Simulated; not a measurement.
fcc Pd: surface energy of the (111) face by level of theory

No measured value is used here.

```csv
level (code),value (J/m²)
LDA,?
PBE,1.36
PBEsol,1.70
r²SCAN,1.56
HSE06,1.34
```

**Question.** Some entries are withheld; supply them.

**Answer.** 
- LDA, value (J/m²): 1.90

Computed faces are unreconstructed. HSE06: exact exchange on metals is sensitive to the k mesh and can open a false gap. Values are at the level's own relaxed cell; HSE06 at the r²SCAN cell. The program's density-functional and Hartree–Fock values are scalar-relativistic unless marked +SOC, with PAW data made under PBE.
